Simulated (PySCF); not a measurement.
An unknown is described by computed data only.

Formula: C3H3ClO2.

| Item | Value |
| --- | --- |
| Polarisability | 60.0 au [CAM-B3LYP/def2-SVPD] |
| Valence photoelectron | vertical ionisation energy: 10.35 eV [ΔSCF CAM-B3LYP/def2-SVPD] |
| 1H NMR | chemical shifts (computed TMS as zero) by class: 7.05 (1 H), 6.27 (1 H), 6.09 (1 H) ppm [GIAO CAM-B3LYP/pcSseg-2] |
| NMR, other nuclei | isotropic shieldings of nuclei other than C and H, by class: -110 (1 O), 122 (1 O), 670 (1 Cl) ppm [GIAO CAM-B3LYP/pcSseg-2] |
| 13C NMR | chemical shifts (computed TMS as zero) by class: 175.6 (1 C), 155.8 (1 C), 134.6 (1 C) ppm [GIAO CAM-B3LYP/pcSseg-2] |
| Rotational structure | rotational constants A, B, C: 7.403, 1.732, 1.405 GHz [PBE0-D3(BJ)/def2-SVP] |
| XPS | Cl2p3/2 206.9, C1s 291.4, C1s 292.7, C1s 294.9, O1s 537.7, O1s 540.2, Cl1s 2829.4 eV [ΔSCF SCAN, pcX-2 on the ionised atom, pcseg-1 elsewhere, spin-free X2C, 2p3/2 from a spin–orbit splitting computed afterwards within the 2p shell] |
| UV, first state | lowest singlet excitation: 5.07 eV (244 nm, f = 0.000) [TDDFT CAM-B3LYP/def2-SVPD] |
| Triplet | lowest triplet excitation (Tamm–Dancoff): 3.59 eV [TDA CAM-B3LYP/def2-SVPD] |
| Dipole | 1.52 D [CAM-B3LYP/def2-SVPD] |

Gas-phase values; electronic properties from PySCF, density fitting. Levels stand in brackets. Isolated species at its PBE0-D3(BJ)/def2-SVP geometry (one conformer only). Each NMR value is the plain mean over a class of atoms that symmetry, rotation or inversion makes alike.

Problem. Propose a structure and show how it fits.

Solution. Numbering: `[O:1]=[C:2]([OH:3])/[CH:4]=[CH:5]\[Cl:6]`. Its formula, C3H3ClO2, gives 2 degrees of unsaturation: 0 rings and 2 π bonds in the structure found. 3 carbons fall into 3 classes; from least to most shielded: carboxylic acid carbon [C2] (175.6 ppm), vinylic C–Cl carbon [C5] (155.8 ppm), alkene CH carbon [C4] (134.6 ppm). Hydrogen classes from least to most shielded: 1 H on a vinylic C–Cl carbon, C5 (7.05 ppm), 1 H on an acid hydroxyl oxygen, O3 (6.27 ppm), 1 H on an alkene CH carbon, C4 (6.09 ppm). The other shieldings belong to: -110 ppm, acid carbonyl oxygen [O1]; 122 ppm, acid hydroxyl oxygen [O3]; 670 ppm, vinyl chlorine [Cl6]. The core levels belong to: Cl2p3/2 206.9 eV, vinyl chlorine [Cl6]; C1s 291.4 eV, alkene CH carbon [C4]; C1s 292.7 eV, vinylic C–Cl carbon [C5]; C1s 294.9 eV, carboxylic acid carbon [C2]; O1s 537.7 eV, acid carbonyl oxygen [O1]; O1s 540.2 eV, acid hydroxyl oxygen [O3]; Cl1s 2829.4 eV, vinyl chlorine [Cl6]. The hole state at 292.7 eV has ⟨S²⟩ = 0.84 against 0.75, so that value is less sure. S1 is mainly HOMO−1→LUMO (weight 0.92); the largest Löwdin shares of the orbital it empties are 0.70 on the acid carbonyl oxygen, 0.11 on the acid hydroxyl oxygen, 0.09 on the carboxylic acid carbon and 0.06 on the alkene CH carbon, of the orbital it fills 0.29 on the vinylic C–Cl carbon, 0.19 on the alkene CH carbon, 0.17 on the carboxylic acid carbon and 0.15 on the acid carbonyl oxygen. The first electron is taken from the HOMO, whose largest Löwdin shares are 0.32 on the vinyl chlorine, 0.28 on the alkene CH carbon, 0.23 on the vinylic C–Cl carbon and 0.09 on the acid carbonyl oxygen. By its constants the optimised geometry is an asymmetric top. Structure: `O=C(O)/C=C\Cl`. Computed isomers that give other values at the same levels: `C=C(Cl)C(=O)O` (core binding energies: Cl2p3/2 206.6, C1s 291.1, C1s 292.8, C1s 295.3, O1s 538.1, O1s 540.5, Cl1s 2829.2 eV); `COC(Cl)=C=O` (rotational constant A: 3.297 GHz; this holds for the one conformer computed). The assignments are read from this structure; whether some other isomer fits the data as well wasn't checked.

Conformer computed: `[O:1]=[C:2]([OH:3])/[CH:4]=[CH:5]\[Cl:6]`: O1–C2–C4–C5 175°, H–O3–C2–O1 0°.

Cost: 6 timed runs behind this (inputs of 9 atoms) needed 23 to 61 s of wall time each (median 31 s), on one thread of AMD EPYC 9R14 or Arm Neoverse V2 (where recorded). Of these: CAM-B3LYP/pcSseg-2 NMR shielding, 27 s; PBE0-D3(BJ)/def2-SVP geometry optimisation (2 runs), 23 to 33 s each; TDDFT CAM-B3LYP/def2-SVPD, 61 s. Each time covers all that its run computed. Some hosts were shared, so the times are rough.
